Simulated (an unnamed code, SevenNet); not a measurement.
# Chalcopyrite AgAlS₂: properties by level of theory

```
level (code)    equilibrium lattice constant a (Å)  c axis length (Å)
--------------  ----------------------------------  -----------------
SevenNet-0                                       ?                  ?
LDA (unnamed code)                                 5.553             10.408
HSE06 (unnamed code)                               5.739             10.392
```

What belongs in the gaps?


- SevenNet-0, equilibrium lattice constant a (Å): 5.780
- SevenNet-0, c axis length (Å): 10.433

The unnamed code's density-functional and Hartree–Fock values are scalar-relativistic unless marked +SOC, with PAW data made under PBE.

The computed numbers hold no vibrational or temperature effects.

The unnamed code is an electronic-structure program.
